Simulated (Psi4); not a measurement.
# CHNS (isothiocyanic acid): M06-L/def2-TZVP

What is the vertical ionisation energy of CHNS (isothiocyanic acid) at M06-L/def2-TZVP? The job is set up through a QCSchema input.

The results are computed with Psi4 1.11.

## 1. The system as given

The species is CHNS (4 atoms), meant as a singlet with charge 0. SMILES: `N=C=S`. The shape is that of a PBE0-D4/def2-TZVP optimisation.

Bond lengths: N1–C2 1.197 Å, C2–S3 1.563 Å, N1–H4 1.004 Å. Angles: N1–C2–S3 174.4°, C2–N1–H4 132.5°.

## 2. Energy and gradient at M06-L/def2-TZVP

chns.json

```json
{
 "schema_name": "qcschema_input",
 "schema_version": 1,
 "molecule": {
  "schema_name": "qcschema_molecule",
  "schema_version": 2,
  "symbols": ["N", "C", "S", "H"],
  "geometry": [-0.47256381, 1.19931468, -0.89813014, 0.57872863, -0.38964263, 0.32253845, 2.19752472, -2.33795026, 1.84310658, -2.30370843, 1.52825931, -1.2675149],
  "molecular_charge": 0,
  "molecular_multiplicity": 1,
  "fix_symmetry": "c1",
  "fix_com": true,
  "fix_orientation": true
 },
 "driver": "gradient",
 "model": {
  "method": "m06-l",
  "basis": "def2-TZVP"
 },
 "keywords": {
  "reference": "rks",
  "puream": true,
  "e_convergence": 1e-09,
  "d_convergence": 1e-08,
  "scf_type": "pk",
  "dft_radial_points": 99,
  "dft_spherical_points": 590,
  "scf_properties": ["DIPOLE", "LOWDIN_CHARGES", "QUADRUPOLE"]
 }
}
```

Command:

```bash
$ psi4 --qcschema chns.json -n 1 --memory 2200MB
```

stdout:

```text
[...]
  Running in c1 symmetry.
[...]
  Nuclear repulsion =   80.201261349924096
[...]
  Multiplicity = 1
[...]
  Nalpha       = 15
  Nbeta        = 15
[...]
    Number of basis functions: 105
[...]
   @RKS iter   1:  -491.29597400361746    3.07212e-02   8.87941e-03 ADIIS/DIIS
[...]
   @RKS iter  13:  -491.67709967223169   -5.68434e-12   3.79063e-09 DIIS
[...]
    Orbital Energies [Eh]
    ---------------------
    Doubly Occupied:
       1A    -88.530953     2A    -14.202688     3A    -10.154819
       4A     -7.894129     5A     -5.805091     6A     -5.799170
       7A     -5.797591     8A     -0.919570     9A     -0.747982
      10A     -0.575115    11A     -0.421120    12A     -0.378197
      13A     -0.377865    14A     -0.256928    15A     -0.241340
[...]
  @RKS Final Energy:  -491.67709967223169
   => Energetics <=
    Nuclear Repulsion Energy =             80.2012613499240956
    One-Electron Energy =                -835.1166531495332492
    Two-Electron Energy =                 301.6324569988691451
    DFT Exchange-Correlation Energy =     -38.3941648714917463
    Empirical Dispersion Energy =           0.0000000000000000
    VV10 Nonlocal Energy =                  0.0000000000000000
    Total Energy =                       -491.6770996722316909
[...]
 Multipole Moments:
 ------------------------------------------------------------------------------------
     Multipole            Electronic (a.u.)      Nuclear  (a.u.)        Total (a.u.)
 ------------------------------------------------------------------------------------
 L = 1.  Multiply by 2.5417464519 to convert [e a0] to [Debye]
 Dipole X            :        -33.7485429           33.0211122           -0.7274307
 Dipole Y            :         30.0253332          -29.8215979            0.2037354
 Dipole Z            :        -24.0698805           23.8705101           -0.1993704
 Magnitude           :                                                    0.7812887
 L = 2.  Multiply by 1.3450342976 to convert [e a0^2] to [Debye ang]
 Quadrupole XX       :       -102.3076816           86.1456877          -16.1619939
 Quadrupole XY       :         90.1007847          -91.0441728           -0.9433881
[...]
  -Total Gradient:
     Atom            X                  Y                   Z
    ------   -----------------  -----------------  -----------------
       1        0.003578776540    -0.004789240885     0.003708734741
       2       -0.002131920334     0.005805850785    -0.004336290521
       3        0.000218565409    -0.001317577956     0.000964832086
       4       -0.001648534972     0.000269495404    -0.000313381442
[...]
```

The result, in JSON:

```text
{
 "driver": "gradient",
 "model": {
  "method": "m06-l",
  "basis": "def2-TZVP"
 },
 "success": true,
 "return_result": [0.00357877653974871, -0.004789240884876533, 0.0037087347412761984, -0.0021319203337987896, 0.005805850785108452, -0.004336290521145911, 0.00021856540923043122, -0.001317577955606386, 0.0009648320855085435, -0.0016485349715417152, 0.0002694954039202252, -0.00031338144220298403],
 "properties": {
  "calcinfo_nbasis": 105,
  "calcinfo_nmo": 105,
  "calcinfo_nalpha": 15,
  "calcinfo_nbeta": 15,
  "calcinfo_natom": 4,
  "nuclear_repulsion_energy": 80.2012613499241,
  "return_energy": -491.6770996722317,
  "return_gradient": [0.00357877653974871, -0.004789240884876533, 0.0037087347412761984, -0.0021319203337987896, 0.005805850785108452, -0.004336290521145911, 0.00021856540923043122, -0.001317577955606386, 0.0009648320855085435, -0.0016485349715417152, 0.0002694954039202252, -0.00031338144220298403],
  "scf_one_electron_energy": -835.1166531495332,
  "scf_two_electron_energy": 301.63245699886915,
  "scf_xc_energy": -38.394164871491746,
  "scf_dipole_moment": [-0.7274306940255997, 0.2037353732703444, -0.1993703798639359],
  "scf_total_energy": -491.6770996722317,
  "scf_total_gradient": [0.00357877653974871, -0.004789240884876533, 0.0037087347412761984, -0.0021319203337987896, 0.005805850785108452, -0.004336290521145911, 0.00021856540923043122, -0.001317577955606386, 0.0009648320855085435, -0.0016485349715417152, 0.0002694954039202252, -0.00031338144220298403],
  "scf_iterations": 13
 }
}
```

Wall time 29 s (1 thread of INTEL XEON PLATINUM 8581C at 2.10GHz (Emerald Rapids), shared host); peak memory 0.95 GiB.

## 3. The doublet cation, same level

chns.json

```json
{
 "schema_name": "qcschema_input",
 "schema_version": 1,
 "molecule": {
  "schema_name": "qcschema_molecule",
  "schema_version": 2,
  "symbols": ["N", "C", "S", "H"],
  "geometry": [-0.47256381, 1.19931468, -0.89813014, 0.57872863, -0.38964263, 0.32253845, 2.19752472, -2.33795026, 1.84310658, -2.30370843, 1.52825931, -1.2675149],
  "molecular_charge": 1,
  "molecular_multiplicity": 2,
  "fix_symmetry": "c1"
 },
 "driver": "gradient",
 "model": {
  "method": "m06-l",
  "basis": "def2-TZVP"
 },
 "keywords": {
  "reference": "uks",
  "puream": true,
  "e_convergence": 1e-09,
  "d_convergence": 1e-08,
  "scf_type": "pk",
  "dft_radial_points": 99,
  "dft_spherical_points": 590,
  "maxiter": 100,
  "scf_properties": ["LOWDIN_CHARGES", "QUADRUPOLE", "WIBERG_LOWDIN_INDICES"]
 }
}
```

Command:

```bash
$ psi4 --qcschema chns.json -n 1 --memory 2200MB
```

stdout (excerpt; [...] marks lines left out):

```text
[...]
  Running in c1 symmetry.
[...]
  Nuclear repulsion =   80.201261349924096
[...]
  Multiplicity = 2
[...]
  Nalpha       = 15
  Nbeta        = 14
[...]
    Number of basis functions: 105
[...]
   @UKS iter   1:  -491.00567243157656    3.21023e-01   7.71820e-03 DIIS/ADIIS
[...]
   @UKS iter  14:  -491.31347219617589   -1.26192e-11   8.50764e-09 DIIS
[...]
   @S^2 Observed:                7.690202543E-01
[...]
  @UKS Final Energy:  -491.31347219617589
   => Energetics <=
    Nuclear Repulsion Energy =             80.2012613499240956
    One-Electron Energy =                -826.1724592007556112
    Two-Electron Energy =                 292.7393486544115717
    DFT Exchange-Correlation Energy =     -38.0816229997559788
    Empirical Dispersion Energy =           0.0000000000000000
    VV10 Nonlocal Energy =                  0.0000000000000000
    Total Energy =                       -491.3134721961758942
[...]
 Multipole Moments:
 ------------------------------------------------------------------------------------
     Multipole            Electronic (a.u.)      Nuclear  (a.u.)        Total (a.u.)
 ------------------------------------------------------------------------------------
 L = 1.  Multiply by 2.5417464519 to convert [e a0] to [Debye]
 Dipole X            :          0.9417171           -1.6999670           -0.7582498
 Dipole Y            :         -1.0421629            1.2503437            0.2081808
 Dipole Z            :          0.8188469           -1.0236483           -0.2048014
 Magnitude           :                                                    0.8125427
 L = 2.  Multiply by 1.3450342976 to convert [e a0^2] to [Debye ang]
 Quadrupole XX       :        -59.9719310           49.8955556          -10.0763754
 Quadrupole XY       :         53.6721300          -58.2902799           -4.6181499
[...]
  -Total Gradient:
     Atom            X                  Y                   Z
    ------   -----------------  -----------------  -----------------
       1       -0.012003024270     0.010765252860    -0.008623076785
       2        0.006533009042    -0.009027557474     0.006975793752
       3       -0.005570510810     0.004288838809    -0.003492459684
       4        0.011012928323    -0.006008636842     0.005124855435
[...]
```

The result, in JSON:

```text
{
 "driver": "gradient",
 "model": {
  "method": "m06-l",
  "basis": "def2-TZVP"
 },
 "success": true,
 "return_result": [-0.01200302426997463, 0.01076525285966351, -0.008623076785355677, 0.006533009042414009, -0.009027557473749503, 0.006975793752200921, -0.00557051080995985, 0.00428883880883002, -0.0034924596839844, 0.01101292832344647, -0.006008636841747322, 0.005124855435333156],
 "properties": {
  "calcinfo_nbasis": 105,
  "calcinfo_nmo": 105,
  "calcinfo_nalpha": 15,
  "calcinfo_nbeta": 14,
  "calcinfo_natom": 4,
  "nuclear_repulsion_energy": 80.2012613499241,
  "return_energy": -491.3134721961759,
  "return_gradient": [-0.01200302426997463, 0.01076525285966351, -0.008623076785355677, 0.006533009042414009, -0.009027557473749503, 0.006975793752200921, -0.00557051080995985, 0.00428883880883002, -0.0034924596839844, 0.01101292832344647, -0.006008636841747322, 0.005124855435333156],
  "scf_one_electron_energy": -826.1724592007556,
  "scf_two_electron_energy": 292.7393486544116,
  "scf_xc_energy": -38.08162299975598,
  "scf_dipole_moment": [-0.7582498363441169, 0.20818083627750483, -0.20480137563081746],
  "scf_total_energy": -491.3134721961759,
  "scf_total_gradient": [-0.01200302426997463, 0.01076525285966351, -0.008623076785355677, 0.006533009042414009, -0.009027557473749503, 0.006975793752200921, -0.00557051080995985, 0.00428883880883002, -0.0034924596839844, 0.01101292832344647, -0.006008636841747322, 0.005124855435333156],
  "scf_iterations": 14
 }
}
```

It took 55 s on 1 thread of INTEL XEON PLATINUM 8581C at 2.10GHz (Emerald Rapids), shared host; peak memory 0.95 GiB.

## 4. Results

At M06-L/def2-TZVP:

```
                                          quantity          value
                        singlet CHNS: total energy  -491.67710 Eh
                       singlet CHNS: dipole moment         1.99 D
                         singlet CHNS: HOMO energy       -6.57 eV
                         singlet CHNS: LUMO energy       -1.73 eV
                       singlet CHNS: HOMO–LUMO gap        4.84 eV
            singlet CHNS: largest force on an atom     0.388 eV/Å
                      doublet cation: total energy  -491.31347 Eh
doublet cation: HOMO energy (highest over α and β)      -14.20 eV
 doublet cation: LUMO energy (lowest over α and β)      -13.19 eV
                              doublet cation: ⟨S²⟩          0.769
          doublet cation: largest force on an atom     0.940 eV/Å
vertical ionisation energy (to the doublet cation)       9.895 eV
```

What this shows: The vertical ionisation energy comes to 9.89 eV (228 kcal/mol). The largest force (singlet CHNS) is 0.39 eV/Å: the shape isn't a stationary point for this species at this level. −ε(HOMO) before ionisation, 6.57 eV, is 3.33 eV below this ionisation energy.
